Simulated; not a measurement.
Basis-set extrapolation for C3H5ClO, SMILES `C/C(O)=C/Cl` (PBE0-D4/def2-TZVP geometry, frozen core, the Gaussian-basis code of the program). Multiplicity 1, RHF reference.

```
                      def2-TZVPP   def2-QZVPP
                 HF  -650.949640  -650.971303
    MP2 correlation    -0.924275    -0.995147
CCSD(T) correlation    -1.004563      not run
```

Energies in hartree. Use E(X) = E(∞) + A·exp(−7.88·√X) for Hartree–Fock and E(X) = E(∞) + B·X^(−2.97) for correlation, with X = 3 and 4, and add CCSD(T) minus MP2 of the smaller set to the MP2 limit.

Q: What is the CCSD(T) energy at the basis-set limit?

A: HF limit: -650.971303 + (-0.021663) × 0.13774 = -650.97429. MP2 limit: -0.995147 + (-0.070872) × 0.74074 = -1.04764. Higher-order term: -1.004563 − (-0.924275) = -0.08029. Total: -652.10222 hartree, 92.9 kcal/mol below CCSD(T)/def2-TZVPP.

Wall-clock times of runs on this molecule (10 atoms): PBE0-D4/def2-TZVPP single point, 1.9 s; PBE0-D4/def2-TZVP vibrational analysis, 89 s. They ran on 4 threads of Intel Xeon 6975P-C. The hosts were shared, and the program was a development build.
